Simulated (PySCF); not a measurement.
# ClH4PSi: core binding energies at several levels of theory, part 3 of 3

PySCF 2.14.0. Atoms count from 0.

## 9. Core holes by ΔSCF: SCAN, X2C

What the job is given:

```
{"job": {"kind": "xps", "basis": "def2-TZVP"}, "charge": 0, "multiplicity": 1}
P     -0.143821    -1.289114    -1.810786
Si    -2.203127    -0.864354    -0.989599
Cl    -3.500842    -2.311877    -1.704339
H      0.076442    -2.372399    -0.904532
H      0.449065    -0.322324    -0.936045
H     -2.650655     0.466089    -1.490394
H     -2.275473    -0.887173     0.499270
```

Method: delta-SCF UKS SCAN, def2-TZVP on the ionised atom, pcseg-1 elsewhere, spin-free X2C.

The program printed:

```text
ground state, core basis on atom 0 (P), 93 functions
  cycle   1  E = -1096.07181735  |g| = 2.43e-01
  cycle   2  E = -1096.06227554  |g| = 2.97e-01
  cycle   3  E = -1096.09104556  |g| = 3.86e-02
  cycle   4  E = -1096.09154358  |g| = 1.31e-02
  cycle   5  E = -1096.09160206  |g| = 2.75e-03
  cycle   6  E = -1096.09160229  |g| = 9.62e-04
  cycle   7  E = -1096.09160358  |g| = 1.37e-04
  E(ground) = -1096.11957004 Eh
hole in P 1s of atom 0
  cycle   1  E = -1015.89862745  |g| = 3.19e+00
  cycle   2  E = -1013.96679704  |g| = 2.24e+00
  cycle   3  E = -1012.75032170  |g| = 1.78e+00
  cycle   4  E = -1016.85142812  |g| = 3.01e-01
  cycle   5  E = -1016.82282594  |g| = 3.74e-01
  cycle   6  E = -1016.91813613  |g| = 2.15e-02
  cycle   7  E = -1016.91838700  |g| = 9.41e-03
  cycle   8  E = -1016.91844587  |g| = 2.74e-03
  cycle   9  E = -1016.91845033  |g| = 9.81e-04
  cycle  10  E = -1016.91845137  |g| = 3.10e-04
  E(ion) = -1016.94745639 Eh   <S^2> = 0.7519   hole on atom = 1.000   binding energy = 2154.383 eV
hole in P 2p of atom 0
  cycle   1  E = -1090.65115172  |g| = 1.32e+00
  cycle   2  E = -1088.89916464  |g| = 1.71e+00
  cycle   3  E = -1090.72728948  |g| = 5.94e-01
  cycle   4  E = -1091.02784800  |g| = 8.11e-02
  cycle   5  E = -1091.02987630  |g| = 5.39e-02
  cycle   6  E = -1091.03187645  |g| = 1.42e-02
  cycle   7  E = -1091.03202841  |g| = 3.75e-03
  cycle   8  E = -1091.03203823  |g| = 1.53e-03
  cycle   9  E = -1091.03204052  |g| = 5.45e-04
  cycle  10  E = -1091.03204131  |g| = 2.61e-04
  E(ion) = -1091.07206014 Eh   <S^2> = 0.7534   hole on atom = 1.002   binding energy = 137.350 eV
  2p3/2 = 137.128 eV   2p1/2 = 138.001 eV
ground state, core basis on atom 1 (Si), 93 functions
  cycle   1  E = -1096.10265851  |g| = 6.18e-02
  cycle   2  E = -1096.10221684  |g| = 6.45e-02
  cycle   3  E = -1096.10348775  |g| = 9.67e-03
  cycle   4  E = -1096.10351796  |g| = 2.02e-03
  cycle   5  E = -1096.10351890  |g| = 8.14e-04
  cycle   6  E = -1096.10352050  |g| = 1.97e-04
  E(ground) = -1096.11963536 Eh
hole in Si 1s of atom 1
  cycle   1  E = -1027.10902761  |g| = 2.95e+00
  cycle   2  E = -1026.72433292  |g| = 1.93e+00
  cycle   3  E = -1027.36701317  |g| = 9.32e-01
  cycle   4  E = -1028.01660335  |g| = 2.25e-01
  cycle   5  E = -1028.05125707  |g| = 4.64e-02
  cycle   6  E = -1028.05257465  |g| = 1.95e-02
  cycle   7  E = -1028.05285121  |g| = 6.12e-03
  cycle   8  E = -1028.05288257  |g| = 1.35e-03
  cycle   9  E = -1028.05288332  |g| = 8.27e-04
  cycle  10  E = -1028.05288424  |g| = 2.12e-04
  E(ion) = -1028.07527492 Eh   <S^2> = 0.7525   hole on atom = 1.000   binding energy = 1851.581 eV
hole in Si 2p of atom 1
  cycle   1  E = -1091.78515178  |g| = 1.18e+00
  cycle   2  E = -1091.27965361  |g| = 1.29e+00
  cycle   3  E = -1091.96192833  |g| = 4.45e-01
  cycle   4  E = -1092.10336584  |g| = 9.99e-02
  cycle   5  E = -1092.10970691  |g| = 2.83e-02
  cycle   6  E = -1092.11030118  |g| = 8.43e-03
  cycle   7  E = -1092.11035581  |g| = 1.59e-03
  cycle   8  E = -1092.11035714  |g| = 9.20e-04
  cycle   9  E = -1092.11035964  |g| = 1.85e-04
  E(ion) = -1092.13707041 Eh   <S^2> = 0.7517   hole on atom = 1.003   binding energy = 108.371 eV
  2p3/2 = 108.111 eV   2p1/2 = 108.725 eV
ground state, core basis on atom 2 (Cl), 93 functions
  cycle   1  E = -1096.08383283  |g| = 4.33e-02
  cycle   2  E = -1096.08366127  |g| = 4.03e-02
  cycle   3  E = -1096.08411120  |g| = 1.10e-02
  cycle   4  E = -1096.08414537  |g| = 2.45e-03
  cycle   5  E = -1096.08414796  |g| = 3.07e-04
  E(ground) = -1096.12427902 Eh
hole in Cl 1s of atom 2
  cycle   1  E = -990.87208008  |g| = 3.72e+00
  cycle   2  E = -990.60873043  |g| = 1.92e+00
  cycle   3  E = -991.43285197  |g| = 8.66e-01
  cycle   4  E = -991.95508154  |g| = 1.41e-01
  cycle   5  E = -991.96426233  |g| = 7.94e-02
  cycle   6  E = -991.96893563  |g| = 1.72e-02
  cycle   7  E = -991.96914623  |g| = 5.28e-03
  cycle   8  E = -991.96916261  |g| = 1.58e-03
  cycle   9  E = -991.96916389  |g| = 3.87e-04
  E(ion) = -992.02046757 Eh   <S^2> = 0.7518   hole on atom = 1.000   binding energy = 2832.809 eV
hole in Cl 2p of atom 2
  cycle   1  E = -1088.00732930  |g| = 1.62e+00
  cycle   2  E = -1088.00019479  |g| = 1.13e+00
  cycle   3  E = -1088.41879363  |g| = 2.29e-01
  cycle   4  E = -1088.45263777  |g| = 9.82e-02
  cycle   5  E = -1088.45990283  |g| = 3.52e-02
  cycle   6  E = -1088.46076497  |g| = 6.53e-03
  cycle   7  E = -1088.46079002  |g| = 1.97e-03
  cycle   8  E = -1088.46079063  |g| = 5.48e-04
  cycle   9  E = -1088.46079125  |g| = 2.11e-04
  E(ion) = -1088.50992739 Eh   <S^2> = 0.7513   hole on atom = 1.001   binding energy = 207.197 eV
  2p3/2 = 206.619 eV   2p1/2 = 208.240 eV
```

Run time: 11 s. Hardware: 1 thread of Arm Neoverse V1, shared host; peak memory 0.43 GiB.

Binding energies by hole, beside the orbital energy of the ground state; the difference holds orbital relaxation and, for a density functional, its self-interaction error:

```
       hole  stands for                   environment  ΔSCF (eV; 2p as the shell's mean)  −ε (eV)   ⟨S²⟩
  P1s on P0          P0  phosphorus bonded to Si, 2 H                            2154.38   2094.2  0.752
  P2p on P0          P0  phosphorus bonded to Si, 2 H                             137.42    126.2  0.753
Si1s on Si1         Si1  silicon bonded to Cl, P, 2 H                            1851.58   1795.7  0.752
Si2p on Si1         Si1  silicon bonded to Cl, P, 2 H                             108.32     97.5  0.752
Cl1s on Cl2         Cl2         chlorine bonded to Si                            2832.81   2764.4  0.752
Cl2p on Cl2         Cl2         chlorine bonded to Si                             207.16    193.7  0.751
```

With the spin-orbit splitting: P0 2p3/2 137.13, 2p1/2 138.00 eV; Si1 2p3/2 108.11, 2p1/2 108.72 eV; Cl2 2p3/2 206.62, 2p1/2 208.24 eV. The table gives each 2p level as the mean over the whole 2p shell (two parts 2p3/2, one part 2p1/2), which differs a little from the single hole in the log.

## 10. Core-electron binding energies: SCAN, non-relativistic

Same as in step 9 but for these lines:

```diff
@@ -1,2 +1,2 @@
-{"job": {"kind": "xps", "basis": "def2-TZVP"}, "charge": 0, "multiplicity": 1}
+{"job": {"kind": "xps", "x2c": false}, "charge": 0, "multiplicity": 1}
 P     -0.143821    -1.289114    -1.810786
```

Method: delta-SCF UKS SCAN, pcX-2 on the ionised atom, pcseg-1 elsewhere, non-relativistic.

The program printed:

```text
ground state, core basis on atom 0 (P), 116 functions
  cycle   1  E = -1093.53690832  |g| = 4.07e-01
  cycle   2  E = -1093.52813782  |g| = 2.85e-01
  cycle   3  E = -1093.54904428  |g| = 1.39e-01
  cycle   4  E = -1093.55543309  |g| = 1.78e-02
  cycle   5  E = -1093.55551804  |g| = 5.60e-03
  cycle   6  E = -1093.55553134  |g| = 7.80e-04
  cycle   7  E = -1093.55552906  |g| = 2.91e-04
  E(ground) = -1093.58393562 Eh
hole in P 1s of atom 0
  cycle   1  E = -1013.60686439  |g| = 4.68e+00
  cycle   2  E = -1011.79439008  |g| = 2.57e+00
  cycle   3  E = -1009.57586745  |g| = 2.11e+00
  cycle   4  E = -1014.67602961  |g| = 3.25e-01
  cycle   5  E = -1014.63762488  |g| = 4.05e-01
  cycle   6  E = -1014.74770195  |g| = 3.50e-02
  cycle   7  E = -1014.74827896  |g| = 1.42e-02
  cycle   8  E = -1014.74839298  |g| = 3.48e-03
  cycle   9  E = -1014.74840128  |g| = 1.00e-03
  cycle  10  E = -1014.74840163  |g| = 2.85e-04
  E(ion) = -1014.77652124 Eh   <S^2> = 0.7521   hole on atom = 1.000   binding energy = 2144.459 eV
hole in P 2p of atom 0
  cycle   1  E = -1088.12010460  |g| = 1.37e+00
  cycle   2  E = -1086.71509242  |g| = 1.73e+00
  cycle   3  E = -1088.27391070  |g| = 5.31e-01
  cycle   4  E = -1088.50078339  |g| = 1.19e-01
  cycle   5  E = -1088.50626063  |g| = 5.11e-02
  cycle   6  E = -1088.50781906  |g| = 2.04e-02
  cycle   7  E = -1088.50809491  |g| = 6.51e-03
  cycle   8  E = -1088.50812213  |g| = 2.14e-03
  cycle   9  E = -1088.50812377  |g| = 7.71e-04
  cycle  10  E = -1088.50812425  |g| = 4.45e-04
  E(ion) = -1088.54748535 Eh   <S^2> = 0.7536   hole on atom = 1.002   binding energy = 137.049 eV
  2p3/2 = 136.821 eV   2p1/2 = 137.701 eV
ground state, core basis on atom 1 (Si), 116 functions
  cycle   1  E = -1093.56351899  |g| = 4.14e-02
  cycle   2  E = -1093.56331414  |g| = 4.19e-02
  cycle   3  E = -1093.56395543  |g| = 5.71e-03
  cycle   4  E = -1093.56396631  |g| = 1.78e-03
  cycle   5  E = -1093.56396752  |g| = 3.24e-04
  E(ground) = -1093.58113962 Eh
hole in Si 1s of atom 1
  cycle   1  E = -1024.75467431  |g| = 4.32e+00
  cycle   2  E = -1024.41529343  |g| = 2.32e+00
  cycle   3  E = -1024.96736525  |g| = 1.07e+00
  cycle   4  E = -1025.71407283  |g| = 3.83e-01
  cycle   5  E = -1025.81182647  |g| = 6.74e-02
  cycle   6  E = -1025.81358807  |g| = 3.63e-02
  cycle   7  E = -1025.81454657  |g| = 9.43e-03
  cycle   8  E = -1025.81461361  |g| = 2.54e-03
  cycle   9  E = -1025.81461838  |g| = 1.22e-03
  cycle  10  E = -1025.81461776  |g| = 3.59e-04
  E(ion) = -1025.83682914 Eh   <S^2> = 0.7527   hole on atom = 1.000   binding energy = 1843.417 eV
hole in Si 2p of atom 1
  cycle   1  E = -1089.24658218  |g| = 1.23e+00
  cycle   2  E = -1088.76724447  |g| = 1.35e+00
  cycle   3  E = -1089.45246072  |g| = 4.13e-01
  cycle   4  E = -1089.56907287  |g| = 1.12e-01
  cycle   5  E = -1089.57707454  |g| = 2.71e-02
  cycle   6  E = -1089.57756994  |g| = 1.01e-02
  cycle   7  E = -1089.57764256  |g| = 2.51e-03
  cycle   8  E = -1089.57764714  |g| = 9.04e-04
  cycle   9  E = -1089.57764823  |g| = 3.14e-04
  E(ion) = -1089.60424095 Eh   <S^2> = 0.7520   hole on atom = 1.002   binding energy = 108.217 eV
  2p3/2 = 107.955 eV   2p1/2 = 108.575 eV
ground state, core basis on atom 2 (Cl), 116 functions
  cycle   1  E = -1093.54970670  |g| = 4.14e-02
  cycle   2  E = -1093.54958786  |g| = 3.64e-02
  cycle   3  E = -1093.54990828  |g| = 1.02e-02
  cycle   4  E = -1093.54993728  |g| = 2.71e-03
  cycle   5  E = -1093.54994158  |g| = 6.44e-04
  cycle   6  E = -1093.54993959  |g| = 8.58e-05
  E(ground) = -1093.58963508 Eh
hole in Cl 1s of atom 2
  cycle   1  E = -988.72915225  |g| = 5.42e+00
  cycle   2  E = -989.27777128  |g| = 2.09e+00
  cycle   3  E = -989.76648896  |g| = 6.30e-01
  cycle   4  E = -989.93585165  |g| = 1.85e-01
  cycle   5  E = -989.95585250  |g| = 6.14e-02
  cycle   6  E = -989.95827594  |g| = 2.50e-02
  cycle   7  E = -989.95867398  |g| = 8.71e-03
  cycle   8  E = -989.95871826  |g| = 1.74e-03
  cycle   9  E = -989.95872035  |g| = 4.23e-04
  E(ion) = -990.00790425 Eh   <S^2> = 0.7521   hole on atom = 1.000   binding energy = 2818.602 eV
hole in Cl 2p of atom 2
  cycle   1  E = -1085.48568293  |g| = 1.70e+00
  cycle   2  E = -1085.54787759  |g| = 1.20e+00
  cycle   3  E = -1085.92256025  |g| = 1.85e-01
  cycle   4  E = -1085.93915983  |g| = 9.67e-02
  cycle   5  E = -1085.94609833  |g| = 3.20e-02
  cycle   6  E = -1085.94677011  |g| = 8.61e-03
  cycle   7  E = -1085.94681521  |g| = 2.48e-03
  cycle   8  E = -1085.94681947  |g| = 4.13e-04
  E(ion) = -1085.99591767 Eh   <S^2> = 0.7515   hole on atom = 1.001   binding energy = 206.636 eV
  2p3/2 = 206.052 eV   2p1/2 = 207.678 eV
```

Wall time 12 s (1 thread of Arm Neoverse V1, shared host); peak memory 0.43 GiB.

The holes in one table. −ε is the ground-state orbital energy:

```
       hole  stands for                   environment  ΔSCF (eV; 2p as the shell's mean)  −ε (eV)   ⟨S²⟩
  P1s on P0          P0  phosphorus bonded to Si, 2 H                            2144.46   2087.5  0.752
  P2p on P0          P0  phosphorus bonded to Si, 2 H                             137.11    126.1  0.754
Si1s on Si1         Si1  silicon bonded to Cl, P, 2 H                            1843.42   1790.6  0.753
Si2p on Si1         Si1  silicon bonded to Cl, P, 2 H                             108.16     97.5  0.752
Cl1s on Cl2         Cl2         chlorine bonded to Si                            2818.60   2753.7  0.752
Cl2p on Cl2         Cl2         chlorine bonded to Si                             206.59    193.4  0.752
```

With the spin-orbit splitting: P0 2p3/2 136.82, 2p1/2 137.70 eV; Si1 2p3/2 107.96, 2p1/2 108.57 eV; Cl2 2p3/2 206.05, 2p1/2 207.68 eV. The table gives each 2p level as the mean over the whole 2p shell (two parts 2p3/2, one part 2p1/2), which differs a little from the single hole in the log.

## 11. Outcome

This closing draws on all 3 parts.

| quantity | value |
| --- | --- |
| point group | C1 |
| rotational constants (main isotopes) | 11.64, 2.32, 2.01 GHz |
| P1s binding energies, SCAN/pcX-2 | P0 2150.30 eV |
| P2p binding energies, SCAN/pcX-2 | P0 137.07 eV |
| Si1s binding energies, SCAN/pcX-2 | Si1 1847.76 eV |
| Si2p binding energies, SCAN/pcX-2 | Si1 108.11 eV |
| Cl1s binding energies, SCAN/pcX-2 | Cl2 2828.64 eV |
| Cl2p binding energies, SCAN/pcX-2 | Cl2 206.60 eV |
| P1s binding energies, B3LYP/pcX-2 | P0 2148.55 eV |
| P2p binding energies, B3LYP/pcX-2 | P0 136.88 eV |
| Si1s binding energies, B3LYP/pcX-2 | Si1 1846.32 eV |
| Si2p binding energies, B3LYP/pcX-2 | Si1 108.01 eV |
| Cl1s binding energies, B3LYP/pcX-2 | Cl2 2826.17 eV |
| Cl2p binding energies, B3LYP/pcX-2 | Cl2 206.16 eV |
| P1s binding energies, PBE0/pcX-2 | P0 2147.85 eV |
| P2p binding energies, PBE0/pcX-2 | P0 136.64 eV |
| Si1s binding energies, PBE0/pcX-2 | Si1 1845.54 eV |
| Si2p binding energies, PBE0/pcX-2 | Si1 107.72 eV |
| Cl1s binding energies, PBE0/pcX-2 | Cl2 2825.57 eV |
| Cl2p binding energies, PBE0/pcX-2 | Cl2 205.98 eV |
| P1s binding energies, PBE/pcX-2 | P0 2146.58 eV |
| P2p binding energies, PBE/pcX-2 | P0 136.27 eV |
| Si1s binding energies, PBE/pcX-2 | Si1 1844.33 eV |
| Si2p binding energies, PBE/pcX-2 | Si1 107.33 eV |
| Cl1s binding energies, PBE/pcX-2 | Cl2 2824.10 eV |
| Cl2p binding energies, PBE/pcX-2 | Cl2 205.54 eV |
| P1s binding energies, HF/pcX-2 | P0 2151.27 eV |
| P2p binding energies, HF/pcX-2 | P0 136.53 eV |
| Si1s binding energies, HF/pcX-2 | Si1 1848.71 eV |
| Si2p binding energies, HF/pcX-2 | Si1 107.61 eV |
| Cl1s binding energies, HF/pcX-2 | Cl2 2829.61 eV |
| Cl2p binding energies, HF/pcX-2 | Cl2 206.06 eV |
| P1s binding energies, SCAN/pcX-1 | P0 2150.34 eV |
| P2p binding energies, SCAN/pcX-1 | P0 137.21 eV |
| Si1s binding energies, SCAN/pcX-1 | Si1 1847.83 eV |
| Si2p binding energies, SCAN/pcX-1 | Si1 108.28 eV |
| Cl1s binding energies, SCAN/pcX-1 | Cl2 2828.66 eV |
| Cl2p binding energies, SCAN/pcX-1 | Cl2 206.70 eV |
| P1s binding energies, SCAN/def2-TZVP | P0 2154.38 eV |
| P2p binding energies, SCAN/def2-TZVP | P0 137.42 eV |
| Si1s binding energies, SCAN/def2-TZVP | Si1 1851.58 eV |
| Si2p binding energies, SCAN/def2-TZVP | Si1 108.32 eV |
| Cl1s binding energies, SCAN/def2-TZVP | Cl2 2832.81 eV |
| Cl2p binding energies, SCAN/def2-TZVP | Cl2 207.16 eV |
| P1s binding energies, SCAN/pcX-2, non-relativistic | P0 2144.46 eV |
| P2p binding energies, SCAN/pcX-2, non-relativistic | P0 137.11 eV |
| Si1s binding energies, SCAN/pcX-2, non-relativistic | Si1 1843.42 eV |
| Si2p binding energies, SCAN/pcX-2, non-relativistic | Si1 108.16 eV |
| Cl1s binding energies, SCAN/pcX-2, non-relativistic | Cl2 2818.60 eV |
| Cl2p binding energies, SCAN/pcX-2, non-relativistic | Cl2 206.59 eV |

**Reading.** Single values in the summary come from the first run of each kind that ended normally (SCAN/pcX-2), which need not be the best level. The optimisation took 10 steps and gained 0.129 eV; among the close pairs (by a distance rule), P0–H3 changed most, from 1.361 to 1.429 Å.
